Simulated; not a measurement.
Input file:

```yaml
crystal:
  periodic: [false, false, false]
  atoms:
    - {symbol: O, position_ang: [0.000000, 0.000000, 0.113567]}
    - {symbol: Be, position_ang: [0.000000, 0.000000, -1.268133]}
    - {symbol: H, position_ang: [0.000000, 0.000000, 1.154567]}
basis:
  gaussian: {orbitals: "6-31G*"}
magnetization: {spin_polarized: true, initial_magnetization: 1}
correlation: {method: ccsdt_q_b, electrons: valence, diis_vectors: 12}
```

```sh
$ dft run in.yaml --threads 1 --pin off --events-out ev --progress --plain --max-ram 2393MiB
```

(1) Roughly how long does this take on 1 thread of Arm Neoverse V1, shared host, and how much host memory?

```
509 factors; integrals over basis functions are off by at most 1.4e-7 eV
mean field evaluation 1: about -2448.0239 eV, gradient 2.5e1 eV
mean field evaluation 2: about -2448.0278 eV, gradient 2.5e1 eV
mean field evaluation 4: about -2451.0727 eV, gradient 2.1e0 eV
mean field evaluation 8: about -2451.1626 eV, gradient 1.4e-1 eV
mean field evaluation 16: about -2451.1466 eV, gradient 7.2e-1 eV
mean field evaluation 32: about -2445.3412 eV, gradient 2.2e-3 eV
mean field -2451.16314192 eV, -90.0785840076 hartree, gradient 2.8e-6 eV, S^2 0.752809; 0 other end points of the search recorded, 0 dependent functions left out
1 core orbitals not correlated: weight in the atoms' cores, before any rotation towards them, 1.000 or more for the frozen orbitals, at most 0.000 for the correlated occupied ones
reference -2451.16314192 eV, -90.0785840076 hartree; 6, 5 occupied and 25, 26 virtual orbitals, 509 factors
second order -5.78962800 eV of doubles, -0.00000000 eV of singles
cycle   1  -5.77323384 eV  change    1.6e-2 eV  update   7.4e-2
cycle   2  -5.96549488 eV  change   -1.9e-1 eV  update   3.8e-2
cycle   3  -6.10745807 eV  change   -1.4e-1 eV  update   1.8e-2
cycle   4  -6.10562344 eV  change    1.8e-3 eV  update   6.4e-3
cycle   5  -6.09625221 eV  change    9.4e-3 eV  update   3.4e-3
cycle   6  -6.09813255 eV  change   -1.9e-3 eV  update   1.5e-3
cycle   7  -6.09910860 eV  change   -9.8e-4 eV  update   7.2e-4
cycle   8  -6.09907538 eV  change    3.3e-5 eV  update   2.6e-4
cycle   9  -6.09908587 eV  change   -1.0e-5 eV  update   1.2e-4
cycle  10  -6.09907642 eV  change    9.5e-6 eV  update   3.9e-5
cycle  11  -6.09909992 eV  change   -2.3e-5 eV  update   1.9e-5
cycle  12  -6.09910237 eV  change   -2.5e-6 eV  update   7.1e-6
cycle  13  -6.09909897 eV  change    3.4e-6 eV  update   2.8e-6
cycle  14  -6.09909854 eV  change    4.3e-7 eV  update   1.1e-6
perturbative correction -0.01733482 eV, -0.0006370430 hartree
Total energy: -2457.27957528 eV, -90.3033587877 hartree
```

## Answers

(1) 9.5 s wall and 0.22 GiB.
